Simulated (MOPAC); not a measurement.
# SiNH4 (SMILES [NH][SiH3]) at PM6-D3H4

What is the vertical ionisation energy of SiNH4 at PM6-D3H4? 

The calculation is run with MOPAC 23.2.5.

10 further runs of the same task are left out: 2 that didn't finish, 8 set aside as unsound or not needed.

## (1) The structure to begin with

SiNH4 has 6 atoms, charge 0, and is taken as a doublet. SMILES: `[NH][SiH3]`. The shape was relaxed beforehand at PM6-D3H4.

Bond lengths: N1–Si2 1.695 Å, N1–H3 0.980 Å, Si2–H4 1.474 Å, Si2–H5 1.477 Å, Si2–H6 1.468 Å. Angles: N1–Si2–H4 105.9°, N1–Si2–H5 102.6°, N1–Si2–H6 116.1°, Si2–N1–H3 173.6°, H4–Si2–H5 113.7°, H4–Si2–H6 108.9°, H5–Si2–H6 109.6°.

## (2) The harmonic vibrations at PM6-D3H4

Input file calc.mop:

```
PM6-D3H4 DOUBLET THERMO(200,600,200) FORCE AUX(PRECISION=6) THREADS=1

[NH][SiH3]
N 0.575647 1 -0.912717 1 0.622497 1
Si -0.229999 1 0.387495 1 -0.108823 1
H 1.054619 1 -1.599790 1 1.131913 1
H -1.356701 1 -0.201760 1 -0.854078 1
H 0.815673 1 0.968148 1 -0.975521 1
H -0.747739 1 1.419886 1 0.797621 1
```

Command:

```sh
mopac calc.mop
```

calc.out:

```text
MOPAC v23.2.5
PM6-D3H4 CALCULATION RESULTS
[...]
           Empirical Formula: H4 N Si  =     6 atoms
      MOLECULAR POINT GROUP   :   Cs
[...]
 DIPOLE           X         Y         Z       TOTAL
 POINT-CHG.     0.441     0.056     0.061     0.449
 HYBRID        -1.261     0.245    -0.136     1.291
 SUM           -0.819     0.301    -0.075     0.876
          GRADIENT NORM =   0.22545
[...]
          ZERO POINT ENERGY      20.948 KCAL/MOL
[...]
 FREQUENCY           180.87         Si2 -- H 5         +34.6% (188.9%)      8.3%
[...]
 FREQUENCY           347.44         N 1 -- H 3         +83.3% ( 99.4%)      0.0%
[...]
 FREQUENCY          2134.35         Si2 -- H 5         +52.0% ( 72.0%)     96.1%
[...]
 FREQUENCY          2139.91         Si2 -- H 4         +52.2% ( 72.8%)     98.4%
[...]
 FREQUENCY          2153.47         Si2 -- H 6         +98.9% ( 99.6%)    100.0%
[...]
 FREQUENCY          2851.64         N 1 -- H 3         +99.0% (100.0%)     99.9%
[...]
   TEMP. (K)   PARTITION FUNCTION   H.O.F.    ENTHALPY  HEAT CAPACITY ENTROPY
                                   KCAL/MOL   CAL/MOLE    CAL/K/MOL  CAL/K/MOL
 298.00  VIB.     0.2551D+01                   953.1817     7.5412     5.0599
         ROT.     0.6936D+04                   888.2803     2.9808    20.5565
         INT.     0.1770D+05                  1841.4620    10.5220    25.6164
         TRA.     0.3028D+27                  1480.4672     4.9680    37.4091
         TOT.                       40.418    3321.9291    15.4900    63.0255
 200.00  VIB.     0.1564D+01                   355.9587     4.5877     2.6690
         ROT.     0.3813D+04                   596.1613     2.9808    19.3678
[...]
           FORCE CONSTANT IN CARTESIAN COORDINATES (Millidynes/A)
    ATOM   CHEMICAL       X               Y               Z
   NUMBER   SYMBOL  FORCE CONSTANT  FORCE CONSTANT  FORCE CONSTANT
      1       N        8.908532        0.356057        0.671678
      2      Si        7.026033        4.175148        4.307031
      3       H        4.466322        0.114516        0.137802
      4       H        0.405726        1.590137        1.175804
      5       H        0.420061        0.413497        2.338109
      6       H        0.725437        1.979318        0.542349
[...]
 * JOB ENDED NORMALLY *
[...]
```

Run time: 0.4 s. Hardware: 1 thread of Arm Neoverse N1, shared host.

## (3) The singlet cation: the energy at PM6-D3H4

Input file mol.mop:

```
PM6-D3H4 1SCF DISP CHARGE=1 AUX(PRECISION=6) T=10M THREADS=1
energy of H4NSi

N 0.575647 1 -0.912717 1 0.622497 1
Si -0.229999 1 0.387495 1 -0.108823 1
H 1.054619 1 -1.599790 1 1.131913 1
H -1.356701 1 -0.201760 1 -0.854078 1
H 0.815673 1 0.968148 1 -0.975521 1
H -0.747739 1 1.419886 1 0.797621 1
```

Command:

```sh
mopac mol.mop
```

mol.out:

```text
MOPAC v23.2.5
PM6-D3H4 CALCULATION RESULTS
[...]
           Empirical Formula: H4 N Si  =     6 atoms
      MOLECULAR POINT GROUP   :   Cs
[...]
     SCF FIELD WAS ACHIEVED
[...]
                              SUM =        296.25340 KCAL/MOL = FINAL HEAT OF FORMATION
          TOTAL ENERGY            =       -294.16606 EV
          ELECTRONIC ENERGY       =       -673.26547 EV
          CORE-CORE REPULSION     =        379.09941 EV
          COSMO AREA              =         89.31 SQUARE ANGSTROMS
          COSMO VOLUME            =         74.74 CUBIC ANGSTROMS
          IONIZATION POTENTIAL    =         16.113217 EV
          HOMO LUMO ENERGIES (EV) =        -16.113-10.257
          NO. OF FILLED LEVELS    =          6
          MOLECULAR WEIGHT        =         46.1238         POINT GROUP:  Cs
[...]
                             CARTESIAN COORDINATES
   1    N        0.575647000    -0.912717000     0.622497000
   2   Si       -0.229999000     0.387495000    -0.108823000
   3    H        1.054619000    -1.599790000     1.131913000
   4    H       -1.356701000    -0.201760000    -0.854078000
   5    H        0.815673000     0.968148000    -0.975521000
   6    H       -0.747739000     1.419886000     0.797621000
           Empirical Formula: H4 N Si  =     6 atoms
      MOLECULAR POINT GROUP   :   Cs
[...]
              NET ATOMIC CHARGES AND DIPOLE CONTRIBUTIONS
  ATOM NO.   TYPE          CHARGE      No. of ELECS.   s-Pop       p-Pop       d-Pop
    1          N          -0.108785        5.1088     1.59818     3.51061
    2         Si           0.670889        3.3291     1.14211     1.57492     0.61207
    3          H           0.287273        0.7127     0.71273
    4          H           0.069907        0.9301     0.93009
    5          H           0.117320        0.8827     0.88268
    6          H          -0.036603        1.0366     1.03660
 DIPOLE           X         Y         Z       TOTAL
 POINT-CHG.     0.406    -0.117    -0.691     0.810
 HYBRID         0.382    -0.547     0.383     0.770
 SUM            0.789    -0.664    -0.308     1.076
[...]
 * JOB ENDED NORMALLY *
[...]
```

It took 0.04 s on 1 thread of Arm Neoverse N1, shared host.

## (4) Outcome

Level: PM6-D3H4.

```
                                          quantity           value
                run 2, PM6-D3H4: heat of formation   40.4 kcal/mol
       run 2, PM6-D3H4: lowest harmonic wavenumber        181 cm⁻¹
      run 2, PM6-D3H4: highest harmonic wavenumber       2852 cm⁻¹
                run 2, PM6-D3H4: zero-point energy     87.6 kJ/mol
                      singlet cation: total energy    -10.81040 Eh
                       singlet cation: HOMO energy       -16.11 eV
                       singlet cation: LUMO energy       -10.26 eV
                     singlet cation: HOMO–LUMO gap         5.86 eV
                 singlet cation: dispersion energy    -0.51 kJ/mol
                 singlet cation: heat of formation  296.3 kcal/mol
vertical ionisation energy (to the singlet cation)       11.094 eV
```

**Reading.** The vertical ionisation energy comes to 11.09 eV (256 kcal/mol). Only the singlet of the ionised species was computed; a triplet could lie lower. All 12 modes (run 2, PM6-D3H4) are real, so the shape is a minimum at this level.
